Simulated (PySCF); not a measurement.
A species of formula C4H8F2 has this rotational fingerprint, computed with PBE0-D3(BJ)/def2-SVP geometry optimisation, gas phase in PySCF:

| Quantity | Value |
| --- | --- |
| Rotational constants | A = 4703, B = 2823, C = 2381 MHz |
| Dipole components | \|μa\| = 1.66 D, \|μb\| = 0.11 D, \|μc\| = 1.12 D |
| Inertial defect | -74.26 u·Å² |
| κ | -0.62 |

**Question.** Which candidate fits, each taken in the one conformer that was computed?
A. `[CH3:1][CH:2]([CH2:3][F:4])[CH2:5][F:6]` with C1–C2–C3–F4 -59°, C1–C2–C5–F6 -176°
B. `[CH3:1][C@H:2]([F:3])[C@@H:4]([CH3:5])[F:6]` with C1–C2–C4–C5 180°
C. `[CH3:1][CH:2]([CH3:3])[CH:4]([F:5])[F:6]` with C1–C2–C4–F5 -177° ((CH3)2CHCHF2)

**Answer.** C. It is CC(C)C(F)F, an asymmetric top, point group C1. The candidates at the same level (rigid rotor, commonest isotopes):

| SMILES | A (MHz) | B (MHz) | C (MHz) | μa (D) | μb (D) | μc (D) | Δ (u·Å²) | point group | rotor |
| --- | --- | --- | --- | --- | --- | --- | --- | --- | --- |
| CC(C)C(F)F | 4703 | 2823 | 2381 | 1.66 | 0.11 | 1.12 | -74.26 | C1 | asymmetric top |
| C[C@H](F)[C@@H](C)F | 4588 | 3053 | 1976 | 0.00 | 0.00 | 0.00 | -19.98 | Ci | asymmetric top |
| CC(CF)CF | 4256 | 2789 | 2020 | 0.52 | 1.77 | 0.77 | -49.72 | C1 | asymmetric top |

`CC(CF)CF` has C 15 % too low; `C[C@H](F)[C@@H](C)F` has C 17 % too low. No structure here is proved a minimum.

Run times: 3 timed runs behind this (PBE0-D3(BJ)/def2-SVP geometry optimisation; inputs of 14 atoms) took 22 to 40 s of wall time each, on one thread (processor not recorded).
